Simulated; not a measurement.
One start relaxed at several levels (unnamed code in def2-TZVP; correlated levels with the program's default frozen cores; the program runs unrestricted): HN, multiplicity 3.

```xyz
2

N      0.5021     0.0106    -0.0207
H     -0.5021    -0.0106     0.0207
```
Charge 0, spin multiplicity 3.

MP2 started from a stationary point reached with r2SCANh/def2-TZVP; CCSD(T) started from a stationary point reached with r2SCANh/def2-TZVP. Bonds are judged by distance (1.2 times the sum of covalent radii, 1.32 for bridging hydrogen, 1.5 where pieces are held stiffly; atoms across a flat four-ring of two O, N, S or halogen bridges, and doubly bridged s-block atoms, are not joined).

The multiplicity alone is fixed; the levels may sit in different spatial states.

```json
[
 {"level": "r2SCANh", "first stationary point": "minimum", "lowering from it (kcal/mol)": "0.0", "final structure": "same bonds", "point group": "C∞v", "N–H bonds (Å)": "1.039", "lowest mode (cm⁻¹)": "3278", "rough cost (core-s, shared machine)": "4"},
 {"level": "CAM-B3LYP", "first stationary point": "minimum", "lowering from it (kcal/mol)": "0.0", "final structure": "same bonds", "point group": "C∞v", "N–H bonds (Å)": "1.040", "lowest mode (cm⁻¹)": "3286", "rough cost (core-s, shared machine)": "3"},
 {"level": "MP2", "first stationary point": "minimum", "lowering from it (kcal/mol)": "0.0", "final structure": "same bonds", "point group": "C∞v", "N–H bonds (Å)": "1.034", "lowest mode (cm⁻¹)": "3365", "rough cost (core-s, shared machine)": "2 (from a pre-relaxed start)"},
 {"level": "CCSD(T)", "first stationary point": "minimum", "lowering from it (kcal/mol)": "0.0", "final structure": "same bonds", "point group": "C∞v", "N–H bonds (Å)": "1.043", "lowest mode (cm⁻¹)": "3232", "rough cost (core-s, shared machine)": "10 (from a pre-relaxed start)"}
]
```

No other multiplicity that converged ends lower.
r2SCANh, CAM-B3LYP: At the end point <S²> = 2.01.
MP2, CCSD(T): At the end point <S²> of the reference = 2.02.
